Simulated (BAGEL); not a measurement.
**RI-MP2/6-31G(d) (density fitting with cc-pvqz-jkfit, spherical functions) run of C6H10 (1,5-hexadiene)**

Aim: the energy change on altering one bond length of C6H10 (1,5-hexadiene) at RI-MP2/6-31G* (density fitting with cc-pvqz-jkfit, spherical functions), from 2 runs. 

The calculation is run with BAGEL 1.2.2.

1 further run of the same task is left out (set aside as unsound or not needed).

**1. The system as given**

The species is C6H10 (16 atoms), meant as a singlet with charge 0. SMILES: `C=CCCC=C`. The shape is that of a PBE0-D4/def2-TZVP optimisation. This is one conformer, not always the lowest.

Bond lengths: C1–C2 1.325 Å, C2–C3 1.492 Å, C3–C4 1.535 Å, C4–C5 1.492 Å, C5–C6 1.326 Å, C1–H7 1.086 Å, C1–H8 1.084 Å, C2–H9 1.090 Å, C3–H10 1.096 Å, C3–H11 1.094 Å, C4–H12 1.094 Å, C4–H13 1.098 Å, C5–H14 1.088 Å, C6–H15 1.086 Å, C6–H16 1.084 Å. Some angles: C1–C2–C3 125.3°, C2–C3–C4 113.0°, C3–C4–C5 112.9°, C4–C5–C6 124.8°, C1–C2–H9 118.9°, C3–C2–H9 115.8°, C2–C1–H7 121.3°, C2–C1–H8 121.6°, C2–C3–H10 109.0°, C2–C3–H11 109.9°.

**2. The energy at RI-MP2/6-31G(d) (density fitting with cc-pvqz-jkfit, spherical functions)**

input.json

```json
{ "bagel": [

{
  "title": "molecule",
  "basis": "6-31gs.json",
  "df_basis": "cc-pvqz-jkfit",
  "angstrom": true,
  "geometry": [
    { "atom": "C", "xyz": [       0.346920,      -0.386040,       2.459170 ] },
    { "atom": "C", "xyz": [       0.943840,       0.203280,       1.432960 ] },
    { "atom": "C", "xyz": [       1.128560,      -0.398790,       0.080420 ] },
    { "atom": "C", "xyz": [       0.437130,       0.401720,      -1.031730 ] },
    { "atom": "C", "xyz": [      -1.049630,       0.399030,      -0.911810 ] },
    { "atom": "C", "xyz": [      -1.882700,      -0.039610,      -1.844920 ] },
    { "atom": "H", "xyz": [      -0.058710,      -1.389780,       2.375880 ] },
    { "atom": "H", "xyz": [       0.244470,       0.108720,       3.418110 ] },
    { "atom": "H", "xyz": [       1.331560,       1.213960,       1.559060 ] },
    { "atom": "H", "xyz": [       2.200220,      -0.442710,      -0.147400 ] },
    { "atom": "H", "xyz": [       0.756580,      -1.427650,       0.077360 ] },
    { "atom": "H", "xyz": [       0.728040,      -0.000920,      -2.006170 ] },
    { "atom": "H", "xyz": [       0.803940,       1.435780,      -0.994230 ] },
    { "atom": "H", "xyz": [      -1.454160,       0.775520,       0.025570 ] },
    { "atom": "H", "xyz": [      -1.519180,      -0.429450,      -2.791320 ] },
    { "atom": "H", "xyz": [      -2.956900,      -0.023050,      -1.700950 ] }
  ]
},

{
  "title": "hf"
},

{
  "title": "mp2",
  "ncore": 6
}

]}
```

The basis set 6-31G* is read from a file made from the Basis Set Exchange's data (not shown).

Command:

```bash
BAGEL_NUM_THREADS=1 BAGEL input.json > input.out
```

Standard output:

```text
* using 1 threads per process

  ===============================================================
  ===============================================================

  *** Geometry ***

  { "atom" : "C", "xyz" : [      0.655584,     -0.729510,      4.647158 ] },
  { "atom" : "C", "xyz" : [      1.783599,      0.384144,      2.707902 ] },
  { "atom" : "C", "xyz" : [      2.132669,     -0.753604,      0.151972 ] },
  { "atom" : "C", "xyz" : [      0.826056,      0.759141,     -1.949687 ] },
  { "atom" : "C", "xyz" : [     -1.983513,      0.754057,     -1.723071 ] },
  { "atom" : "C", "xyz" : [     -3.557787,     -0.074852,     -3.486394 ] },
  { "atom" : "H", "xyz" : [     -0.110946,     -2.626304,      4.489763 ] },
  { "atom" : "H", "xyz" : [      0.461981,      0.205451,      6.459292 ] },
  { "atom" : "H", "xyz" : [      2.516284,      2.294052,      2.946196 ] },
  { "atom" : "H", "xyz" : [      4.157813,     -0.836601,     -0.278546 ] },
  { "atom" : "H", "xyz" : [      1.429729,     -2.697868,      0.146189 ] },
  { "atom" : "H", "xyz" : [      1.375796,     -0.001739,     -3.791112 ] },
  { "atom" : "H", "xyz" : [      1.519226,      2.713231,     -1.878822 ] },
  { "atom" : "H", "xyz" : [     -2.747964,      1.465520,      0.048320 ] },
  { "atom" : "H", "xyz" : [     -2.870834,     -0.811543,     -5.274830 ] },
  { "atom" : "H", "xyz" : [     -5.587731,     -0.043558,     -3.214330 ] },

  Number of auxiliary basis functions:     1146

  Since a DF basis is specified, we compute 2- and 3-index integrals:
    o Being stored without compression. Storage requirement is 0.099 GB

  Number of basis functions:      104
  Number of electrons      :       46

    * METHOD: MOLECULE                             4.74

  *** RHF ***

  === Nuclear Repulsion ===
   217.5430627675

      * DIIS with orbital gradients will be used.

  === RHF iteration (6-31gs.json) ===
      0       -232.82411266          0.01338038           0.72
      1       -232.96525488          0.00412912           0.76
      2       -232.97934947          0.00138797           0.65
      3       -232.98090263          0.00021783           0.66
      4       -232.98094415          0.00007577           0.68
      5       -232.98094964          0.00001166           0.67
      6       -232.98094991          0.00000510           0.72
      7       -232.98094995          0.00000196           0.64
      8       -232.98094995          0.00000072           0.70
      9       -232.98094995          0.00000021           0.66
     10       -232.98094995          0.00000008           0.77
     11       -232.98094995          0.00000003           0.68
     12       -232.98094995          0.00000001           0.72
    * SCF iteration converged.

    * Permanent dipole moment:
           (   -0.136333,    -0.033670,     0.005844) a.u.

    * METHOD: HF                                  10.64

  *** RHF ***

  === Nuclear Repulsion ===
   217.5430627675

      * DIIS with orbital gradients will be used.

  === RHF iteration (6-31gs.json) ===
      0       -232.98094995          0.00000000           0.64
    * SCF iteration converged.

    * Permanent dipole moment:
           (   -0.136333,    -0.033671,     0.005844) a.u.

  === DF-MP2 calculation ===

    * freezing 6 orbitals
    * 3-index integral transformation done
    * assembly done

      MP2 correlation energy:   -0.7584563057      0.58

      MP2 total energy:       -233.7394062598

    * METHOD: MP2                                  1.96

  ===============================================================
```

Wall time 18 s (1 thread of AMD EPYC, shared host); peak memory 0.33 GiB.

**3. The distorted shape at the same level**

mp2.json

```json
{ "bagel": [

{
  "title": "molecule",
  "basis": "6-31gs.json",
  "df_basis": "cc-pvqz-jkfit",
  "angstrom": true,
  "geometry": [
    { "atom": "C", "xyz": [    0.257393,   -0.474427,    2.613083 ] },
    { "atom": "C", "xyz": [    0.943840,    0.203280,    1.432960 ] },
    { "atom": "C", "xyz": [    1.128560,   -0.398790,    0.080420 ] },
    { "atom": "C", "xyz": [    0.437130,    0.401720,   -1.031730 ] },
    { "atom": "C", "xyz": [   -1.049630,    0.399030,   -0.911810 ] },
    { "atom": "C", "xyz": [   -1.882700,   -0.039610,   -1.844920 ] },
    { "atom": "H", "xyz": [   -0.148237,   -1.478167,    2.529793 ] },
    { "atom": "H", "xyz": [    0.154943,    0.020333,    3.572023 ] },
    { "atom": "H", "xyz": [    1.331560,    1.213960,    1.559060 ] },
    { "atom": "H", "xyz": [    2.200220,   -0.442710,   -0.147400 ] },
    { "atom": "H", "xyz": [    0.756580,   -1.427650,    0.077360 ] },
    { "atom": "H", "xyz": [    0.728040,   -0.000920,   -2.006170 ] },
    { "atom": "H", "xyz": [    0.803940,    1.435780,   -0.994230 ] },
    { "atom": "H", "xyz": [   -1.454160,    0.775520,    0.025570 ] },
    { "atom": "H", "xyz": [   -1.519180,   -0.429450,   -2.791320 ] },
    { "atom": "H", "xyz": [   -2.956900,   -0.023050,   -1.700950 ] }
  ]
},
{ "title": "hf" },
{ "title": "mp2", "ncore": 6 }

]}
```

The basis set 6-31G* is read from a file made from the Basis Set Exchange's data (not shown).

Command:

```bash
BAGEL_NUM_THREADS=1 BAGEL mp2.json > mp2.out
```

Standard output:

```text
* using 1 threads per process

  ===============================================================
  ===============================================================

  *** Geometry ***

  { "atom" : "C", "xyz" : [      0.486402,     -0.896537,      4.938011 ] },
  { "atom" : "C", "xyz" : [      1.783599,      0.384144,      2.707902 ] },
  { "atom" : "C", "xyz" : [      2.132669,     -0.753604,      0.151972 ] },
  { "atom" : "C", "xyz" : [      0.826056,      0.759141,     -1.949687 ] },
  { "atom" : "C", "xyz" : [     -1.983513,      0.754057,     -1.723071 ] },
  { "atom" : "C", "xyz" : [     -3.557787,     -0.074852,     -3.486394 ] },
  { "atom" : "H", "xyz" : [     -0.280127,     -2.793331,      4.780616 ] },
  { "atom" : "H", "xyz" : [      0.292800,      0.038424,      6.750145 ] },
  { "atom" : "H", "xyz" : [      2.516284,      2.294052,      2.946196 ] },
  { "atom" : "H", "xyz" : [      4.157813,     -0.836601,     -0.278546 ] },
  { "atom" : "H", "xyz" : [      1.429729,     -2.697868,      0.146189 ] },
  { "atom" : "H", "xyz" : [      1.375796,     -0.001739,     -3.791112 ] },
  { "atom" : "H", "xyz" : [      1.519226,      2.713231,     -1.878822 ] },
  { "atom" : "H", "xyz" : [     -2.747964,      1.465520,      0.048320 ] },
  { "atom" : "H", "xyz" : [     -2.870834,     -0.811543,     -5.274830 ] },
  { "atom" : "H", "xyz" : [     -5.587731,     -0.043558,     -3.214330 ] },

  Number of auxiliary basis functions:     1146

  Since a DF basis is specified, we compute 2- and 3-index integrals:
    o Being stored without compression. Storage requirement is 0.099 GB

  Number of basis functions:      104
  Number of electrons      :       46

    * METHOD: MOLECULE                             6.03

  *** RHF ***

  === Nuclear Repulsion ===
   213.7514248694

      * DIIS with orbital gradients will be used.

  === RHF iteration (6-31gs.json) ===
      0       -232.79240077          0.01272609           0.89
      1       -232.92739688          0.00388207           0.77
      2       -232.94031050          0.00132990           0.76
      3       -232.94184687          0.00019484           0.71
      4       -232.94188238          0.00007003           0.80
      5       -232.94188816          0.00001371           0.95
      6       -232.94188855          0.00000558           0.73
      7       -232.94188863          0.00000270           0.90
      8       -232.94188865          0.00000089           0.89
      9       -232.94188865          0.00000031           0.90
     10       -232.94188865          0.00000011           0.97
     11       -232.94188865          0.00000006           0.88
     12       -232.94188865          0.00000002           0.77
     13       -232.94188865          0.00000001           0.87
    * SCF iteration converged.

    * Permanent dipole moment:
           (   -0.148606,    -0.037344,     0.057737) a.u.

    * METHOD: HF                                  13.70

  *** RHF ***

  === Nuclear Repulsion ===
   213.7514248694

      * DIIS with orbital gradients will be used.

  === RHF iteration (6-31gs.json) ===
      0       -232.94188865          0.00000000           0.93
    * SCF iteration converged.

    * Permanent dipole moment:
           (   -0.148606,    -0.037344,     0.057737) a.u.

  === DF-MP2 calculation ===

    * freezing 6 orbitals
    * 3-index integral transformation done
    * assembly done

      MP2 correlation energy:   -0.7705909569      0.68

      MP2 total energy:       -233.7124796087

    * METHOD: MP2                                  2.56

  ===============================================================
```

Run time: 23 s. Hardware: 1 thread of AMD EPYC, shared host; peak memory 0.32 GiB.

**4. What came out**

Level: RI-MP2/6-31G* (density fitting with cc-pvqz-jkfit, spherical functions), 6 core orbitals frozen.

```
                                                         quantity          value
                                        first shape: total energy  -233.73941 Eh
         first shape: correlation energy (6 core orbitals frozen)     -758.5 mEh
                                    distorted shape: total energy  -233.71248 Eh
     distorted shape: correlation energy (6 core orbitals frozen)     -770.6 mEh
energy change with the C1–C2 bond stretched from 1.325 to 1.524 Å       0.733 eV
```

With the C1–C2 bond stretched from 1.325 to 1.524 Å the energy rises by 0.73 eV (16.9 kcal/mol). The first shape isn't relaxed at this level, so the change isn't measured from a minimum.
